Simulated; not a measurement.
The input:
Input:
```yaml
crystal:
  periodic: [false, false, false]
  atoms:
    - {symbol: B, position_ang: [0.00409589, 0.01392452, 0.00870572]}
    - {symbol: Cl, position_ang: [1.75461390, -0.24874663, -0.43087965]}
    - {symbol: Cl, position_ang: [-0.68171649, -0.74958120, 1.51644082]}
    - {symbol: Cl, position_ang: [-1.07410209, 0.99423238, -1.08812167]}
basis:
  gaussian:
    orbitals: STO-3G
total_charge: 1
magnetization: {spin_polarized: true, initial_magnetization: 1}
correlation: {method: mp2}
```

Task: Estimate the number of basis functions that MP2/STO-3G returns for this input.

Result: 32

Task: Give the MP2 correlation energy at the level MP2/STO-3G.

Result: -0.0734 Eh

Task: What total energy does MP2/STO-3G give?

Result: -1387.898103 Ha

Task: What SCF-reference <S^2> does MP2/STO-3G give?

Result: 0.753
